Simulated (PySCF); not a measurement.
Identify the unknown among the candidates.

| technique | computed result |
| --- | --- |
| Polarisability | 65.3 au [CAM-B3LYP/def2-SVPD] |
| Dipole | 2.00 D [CAM-B3LYP/def2-SVPD] |
| UV, strongest line | among the 6 lowest singlet transitions: S2 at 6.27 eV (198 nm, f = 0.218) [TDDFT CAM-B3LYP/def2-SVPD] |
| UV, first state | lowest singlet excitation: 5.55 eV (223 nm, f = 0.003) [TDDFT CAM-B3LYP/def2-SVPD] |
| Rotational structure | rotational constants A, B, C: 8.593, 3.446, 2.498 GHz [PBE0-D3(BJ)/def2-SVP] |

The electronic properties come from PySCF, for the isolated species, density fitting. Levels stand in brackets. Isolated species at its PBE0-D3(BJ)/def2-SVP geometry, gas phase.

Problem. Which candidate is it?
A. `Cc1ccc[nH]1`
B. `[H]/N=C/C=C\C=C`
C. `N#CCC1CC1`

Solution. A. It is `Cc1ccc[nH]1`. Numbering: `[CH3:1][c:2]1[cH:3][cH:4][cH:5][nH:6]1`. Its formula, C5H7N, gives 3 degrees of unsaturation: 1 ring and 2 π bonds in the structure found (Kekulé form). The optimised geometry has point group Cs and is an asymmetric top.

The others, at the same levels:
- `[H]/N=C/C=C\C=C` fails: its computed lowest singlet excitation is 4.65 eV (266 nm, f = 0.001) (against 5.55 eV), static isotropic polarisability is 80.9 au (against 65.3 au) and rotational constant A is 15.177 GHz (against 8.593 GHz).
- `N#CCC1CC1` fails: its computed lowest singlet excitation is 7.65 eV (162 nm, f = 0.000) (against 5.55 eV), static isotropic polarisability is 60.5 au (against 65.3 au) and rotational constant A is 10.975 GHz (against 8.593 GHz).

Each candidate is one conformer, not necessarily the lowest. The conformers computed, where there is a choice (atom-mapped SMILES and torsion angles):
- `[H]/[N:6]=[CH:5]/[CH:4]=[CH:3]\[CH:2]=[CH2:1]`: C1–C2–C3–C4 180°, C3–C4–C5–N6 180°
- `[N:1]#[C:2][CH2:3][CH:4]1[CH2:5][CH2:6]1`: C2–C3–C4–C5 154°

Wall-clock times with 13 atoms in the input: PBE0-D3(BJ)/def2-SVP geometry optimisation (3 runs), 33 to 67 s each; TDDFT CAM-B3LYP/def2-SVPD (3 runs), 48 s to 1.7 min each. They ran on one thread of Intel Xeon 6975P-C (where recorded). Each time covers all that its run computed. Some hosts were shared, so the times are rough.
